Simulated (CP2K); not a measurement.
# CH5NSi (SMILES C[Si]N): PM6

What is the vertical ionisation energy of CH5NSi at PM6? 

The calculation is run with CP2K 2026.2.

2 further runs of the same task are left out: 2 set aside as unsound or not needed. Runs told in other sessions of the task aren't counted.

### Step 1. Starting point

CH5NSi has 8 atoms, charge 0, and is taken as a singlet. SMILES: `C[Si]N`. Geometry: relaxed at PBE0-D4/def2-TZVP. This is one conformer, not always the lowest.

Bond lengths: C1–Si2 1.904 Å, Si2–N3 1.709 Å, C1–H4 1.094 Å, C1–H5 1.093 Å, C1–H6 1.098 Å, N3–H7 1.008 Å, N3–H8 1.011 Å. Angles: C1–Si2–N3 98.7°, Si2–C1–H4 114.9°, Si2–C1–H5 110.7°, Si2–C1–H6 107.9°, Si2–N3–H7 121.7°, Si2–N3–H8 126.2°, H4–C1–H5 108.8°, H4–C1–H6 108.0°, H5–C1–H6 106.1°, H7–N3–H8 112.1°.

### Step 2. A single-point energy at PM6

Input file molecule.pdb:

```
HETATM    1 C    MOL A   1      -0.660   0.825  -0.552  1.00  0.00           C
HETATM    2 Si   MOL A   1       0.964   0.654   0.428  1.00  0.00          SI
HETATM    3 N    MOL A   1       0.932  -1.034   0.691  1.00  0.00           N
HETATM    4 H    MOL A   1      -1.026  -0.102  -1.004  1.00  0.00           H
HETATM    5 H    MOL A   1      -0.562   1.583  -1.334  1.00  0.00           H
HETATM    6 H    MOL A   1      -1.431   1.195   0.136  1.00  0.00           H
HETATM    7 H    MOL A   1       1.651  -1.502   1.220  1.00  0.00           H
HETATM    8 H    MOL A   1       0.225  -1.676   0.360  1.00  0.00           H
END
```

Input file calc.inp:

```
&GLOBAL
    PROJECT calc
    RUN_TYPE ENERGY
    PRINT_LEVEL MEDIUM
&END GLOBAL

&FORCE_EVAL
    METHOD QS
    &DFT
        CHARGE 0
        MULTIPLICITY 1
        &QS
            METHOD PM6
            EPS_DEFAULT 1.0E-10
            &SE
                &COULOMB
                    CUTOFF [angstrom] 50
                    RC_RANGE [angstrom] 0
                &END COULOMB
                &EXCHANGE
                    CUTOFF [angstrom] 50
                    RC_RANGE [angstrom] 0
                &END EXCHANGE
            &END SE
        &END QS
        ! cluster boundary conditions
        &POISSON
            PERIODIC NONE
            POISSON_SOLVER ANALYTIC
        &END POISSON
        &SCF
            SCF_GUESS ATOMIC
            EPS_SCF 1.0E-07
            MAX_SCF 100
            ADDED_MOS 8
            &DIAGONALIZATION
                ALGORITHM STANDARD
            &END DIAGONALIZATION
            &MIXING
                METHOD DIRECT_P_MIXING
                ALPHA 0.4
            &END MIXING
        &END SCF
        ! extra output
        &PRINT
            &MOMENTS
                PERIODIC F
                REFERENCE COM
                MAX_MOMENT 1
            &END MOMENTS
            &MO ON
                ENERGIES T
                OCCUPATION_NUMBERS T
                NDIGITS 6
                &EACH
                    QS_SCF 0
                &END EACH
                ADD_LAST NUMERIC
            &END MO
            &HIRSHFELD OFF
            &END HIRSHFELD
        &END PRINT
    &END DFT
    &SUBSYS
        &CELL
            ABC [angstrom] 19.1 19.3 18.6
            PERIODIC NONE
        &END CELL
        &TOPOLOGY
            COORD_FILE_NAME molecule.pdb
            COORD_FILE_FORMAT PDB
            CONN_FILE_FORMAT OFF
            &CENTER_COORDINATES
            &END CENTER_COORDINATES
        &END TOPOLOGY
    &END SUBSYS
&END FORCE_EVAL
```

Run with:

```console
$ OMP_NUM_THREADS=1 cp2k.psmp -i calc.inp > calc.out 2>&1
```

Output:

```text
CP2K| version string:                                       CP2K version 2026.2
[...]
 GLOBAL| Method name                                                        CP2K
[...]
 GLOBAL| Run type                                                         ENERGY
[...]
                             - Atoms:                                          8
[...]
                             - Spherical basis functions:                     22
[...]
 Number of electrons:                                                         18
[...]
     1 P_Mix/Diag. 0.40E+00    0.0     0.90021780       -11.3518482516 -1.14E+01
[...]
    20 DIIS/Diag.  0.24E-07    0.0     0.00000006       -16.2356366631 -3.91E-14
  *** SCF run converged in    20 steps ***
  Core-core repulsion energy [eV]:                            786.51078294290858
  Core Hamiltonian energy [eV]:                              -710.68652501040958
  Two-electron integral energy [eV]:                        -1035.23679865762597
  Electronic energy [eV]:                                   -1228.30492433922268
  Total energy [eV]:                                         -441.79414139631399
  Atomic reference energy [eV]:                               443.12373336362396
  Heat of formation [kcal/mol]:                                30.66112158833594
[...]
 SE_DIPOLE| Moment [Debye]          0.76846574       1.49334358       0.10849964
 SE_DIPOLE| Derivative [a.u.]       0.00000000       0.00000000       0.00000000
 ENERGY| Total FORCE_EVAL ( QS ) energy [hartree]            -16.235636663141200
[...]
```

It took 0.28 s on 1 thread of Arm Neoverse V1, shared host.

### Step 3. The doublet cation at the same level

molecule.pdb is that of step 2.

Input file qs.inp:

```
&GLOBAL
   PROJECT_NAME qs
   RUN_TYPE ENERGY
   PRINT_LEVEL MEDIUM
&END GLOBAL

&FORCE_EVAL
   METHOD Quickstep
   &DFT
      CHARGE 1
      MULTIPLICITY 2
      LSD T
      # Quickstep
      &QS
         METHOD PM6
         EPS_DEFAULT 1.0E-10
         &SE
            &COULOMB
               CUTOFF [angstrom] 50
               RC_RANGE [angstrom] 0
            &END COULOMB
            &EXCHANGE
               CUTOFF [angstrom] 50
               RC_RANGE [angstrom] 0
            &END EXCHANGE
         &END SE
      &END QS
      &POISSON
         PERIODIC NONE
         POISSON_SOLVER ANALYTIC
      &END POISSON
      # SCF settings
      &SCF
         SCF_GUESS ATOMIC
         EPS_SCF 1.0E-07
         MAX_SCF 100
         ADDED_MOS 8
         &DIAGONALIZATION
            ALGORITHM STANDARD
         &END DIAGONALIZATION
         &MIXING
            METHOD DIRECT_P_MIXING
            ALPHA 0.4
         &END MIXING
      &END SCF
      # extra output
      &PRINT
         &MOMENTS
            PERIODIC F
            REFERENCE COM
            MAX_MOMENT 1
         &END MOMENTS
         &MO ON
            ENERGIES T
            OCCUPATION_NUMBERS T
            NDIGITS 6
            &EACH
               QS_SCF 0
            &END EACH
            ADD_LAST NUMERIC
         &END MO
         &HIRSHFELD OFF
         &END HIRSHFELD
      &END PRINT
   &END DFT
   &SUBSYS
      # box in angstrom
      &CELL
         ABC 19.1 19.3 18.6
         PERIODIC NONE
      &END CELL
      &TOPOLOGY
         COORD_FILE_NAME molecule.pdb
         COORD_FILE_FORMAT PDB
         CONN_FILE_FORMAT OFF
         &CENTER_COORDINATES
         &END CENTER_COORDINATES
      &END TOPOLOGY
   &END SUBSYS
&END FORCE_EVAL
```

Run with:

```console
$ OMP_NUM_THREADS=1 cp2k.psmp -i qs.inp -o qs.out
```

Output:

```text
CP2K| version string:                                       CP2K version 2026.2
[...]
 GLOBAL| Method name                                                        CP2K
[...]
 GLOBAL| Run type                                                         ENERGY
[...]
                             - Atoms:                                          8
[...]
                             - Spherical basis functions:                     22
[...]
 Number of electrons:                                                          9
[...]
     1 P_Mix/Diag. 0.40E+00    0.0     0.49335302       -11.0621974398 -1.11E+01
[...]
    21 DIIS/Diag.  0.75E-07    0.0     0.00000009       -15.9665961051 -3.98E-13
  *** SCF run converged in    21 steps ***
  Core-core repulsion energy [eV]:                            786.51078294290858
  Core Hamiltonian energy [eV]:                              -688.50472867959115
  Two-electron integral energy [eV]:                        -1064.95845952433979
  Electronic energy [eV]:                                   -1220.98395844176093
  Total energy [eV]:                                         -434.47317549885236
  Atomic reference energy [eV]:                               443.12373336362396
  Heat of formation [kcal/mol]:                               199.48661921846326
[...]
 SE_DIPOLE| Moment [Debye]         -1.37719802      -1.13745584      -0.73732025
 SE_DIPOLE| Derivative [a.u.]       0.00000000       0.00000000       0.00000000
 ENERGY| Total FORCE_EVAL ( QS ) energy [hartree]            -15.966596105113950
[...]
```

Run time: 0.32 s. Hardware: 1 thread of Arm Neoverse V1, shared host.

### Step 4. Outcome

Level: PM6.

| quantity | value |
| --- | --- |
| singlet CH5NSi: total energy | -16.23564 Eh |
| singlet CH5NSi: dipole moment | 1.68 D |
| singlet CH5NSi: HOMO energy | -7.44 eV |
| singlet CH5NSi: LUMO energy | -0.43 eV |
| singlet CH5NSi: HOMO–LUMO gap | 7.01 eV |
| singlet CH5NSi: heat of formation | 30.7 kcal/mol |
| doublet cation: total energy | -15.96660 Eh |
| doublet cation: HOMO energy (highest over α and β) | -13.17 eV |
| doublet cation: LUMO energy (lowest over α and β) | -7.20 eV |
| doublet cation: heat of formation | 199.5 kcal/mol |
| vertical ionisation energy (to the doublet cation) | 7.321 eV |

**Reading.** Removing an electron at fixed nuclei costs 7.32 eV (706 kJ/mol).
